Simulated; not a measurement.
Born–Oppenheimer molecular dynamics of BH3O (5 atoms, charge 0, multiplicity 1). It starts from a relaxed structure.

The calculation used RKS PBE0-D4/def2-TZVP.

```yaml
ensemble: NVT, Nosé–Hoover chain
time_step: 1 fs
steps_asked: 150
set_temperature: 300 K
thermostat: time constant 50 fs, chain length 3
temperature_schedule: 37 steps to 300 K, then 113 steps to 10 K
seed: 70155
```

Frames 5 fs apart, positions in Å.

Velocities at 0.0 fs (Å/ps):

```
B -3.76 1.31 2.95
H 1.65 -9.84 -7.81
H 18.10 -0.97 -27.05
O 2.79 -0.07 -0.24
H -23.77 -2.09 7.05
```

```xyz
5
Properties=species:S:1:pos:R:3 time_fs=0.0 energy_less_start_eV=0.000 T=300
B 0.015 -0.065 -0.036
H -0.074 -0.120 1.161
H 1.034 0.220 -0.594
O -1.052 -0.329 -0.817
H -1.844 -0.553 -0.321
5
Properties=species:S:1:pos:R:3 time_fs=5.0 energy_less_start_eV=0.056 T=164
B 0.005 -0.058 -0.029
H -0.065 -0.164 1.156
H 1.045 0.200 -0.671
O -1.046 -0.331 -0.814
H -1.847 -0.534 -0.352
5
Properties=species:S:1:pos:R:3 time_fs=10.0 energy_less_start_eV=0.110 T=38
B 0.012 -0.055 -0.035
H -0.051 -0.170 1.179
H 0.954 0.178 -0.621
O -1.043 -0.331 -0.816
H -1.896 -0.535 -0.345
5
Properties=species:S:1:pos:R:3 time_fs=15.0 energy_less_start_eV=0.095 T=85
B 0.008 -0.065 -0.028
H -0.039 -0.129 1.147
H 1.074 0.237 -0.632
O -1.052 -0.331 -0.816
H -1.835 -0.526 -0.365
5
Properties=species:S:1:pos:R:3 time_fs=20.0 energy_less_start_eV=0.051 T=192
B 0.021 -0.072 -0.039
H -0.057 -0.085 1.184
H 1.032 0.250 -0.546
O -1.055 -0.328 -0.820
H -1.875 -0.555 -0.306
5
Properties=species:S:1:pos:R:3 time_fs=25.0 energy_less_start_eV=0.025 T=256
B 0.023 -0.075 -0.040
H -0.096 -0.076 1.149
H 1.050 0.257 -0.537
O -1.058 -0.327 -0.819
H -1.817 -0.562 -0.294
5
Properties=species:S:1:pos:R:3 time_fs=30.0 energy_less_start_eV=0.050 T=204
B 0.014 -0.070 -0.039
H -0.134 -0.108 1.148
H 1.093 0.239 -0.595
O -1.054 -0.326 -0.817
H -1.805 -0.572 -0.280
5
Properties=species:S:1:pos:R:3 time_fs=35.0 energy_less_start_eV=0.103 T=95
B 0.017 -0.058 -0.043
H -0.125 -0.150 1.173
H 0.984 0.167 -0.585
O -1.047 -0.327 -0.816
H -1.843 -0.581 -0.280
5
Properties=species:S:1:pos:R:3 time_fs=40.0 energy_less_start_eV=0.116 T=84
B 0.003 -0.056 -0.029
H -0.060 -0.157 1.133
H 1.074 0.173 -0.652
O -1.049 -0.330 -0.815
H -1.815 -0.553 -0.351
5
Properties=species:S:1:pos:R:3 time_fs=45.0 energy_less_start_eV=0.075 T=197
B 0.012 -0.059 -0.033
H -0.004 -0.131 1.201
H 1.015 0.190 -0.599
O -1.049 -0.330 -0.819
H -1.908 -0.552 -0.354
5
Properties=species:S:1:pos:R:3 time_fs=50.0 energy_less_start_eV=0.039 T=296
B 0.018 -0.071 -0.028
H -0.003 -0.088 1.160
H 1.018 0.251 -0.584
O -1.056 -0.331 -0.819
H -1.869 -0.522 -0.385
5
Properties=species:S:1:pos:R:3 time_fs=55.0 energy_less_start_eV=0.061 T=264
B 0.016 -0.079 -0.030
H -0.067 -0.073 1.163
H 1.065 0.295 -0.616
O -1.054 -0.329 -0.818
H -1.872 -0.519 -0.341
```

Of the whole run (150 fs, mean temperature of the second half 259 K): The conserved energy stayed within 3.5 meV per atom of its start (net change 1.2 meV per atom), so the integration is sound. The schedule's set-point averaged 106 K over the second half and the system 259 K, so it lags behind the ramp. A run of 0.15 ps of so small a system gives no equilibrium averages.

Run time: 84 s on 2 threads of Arm Neoverse V1, with other jobs on the host, peak memory 0.11 GiB.
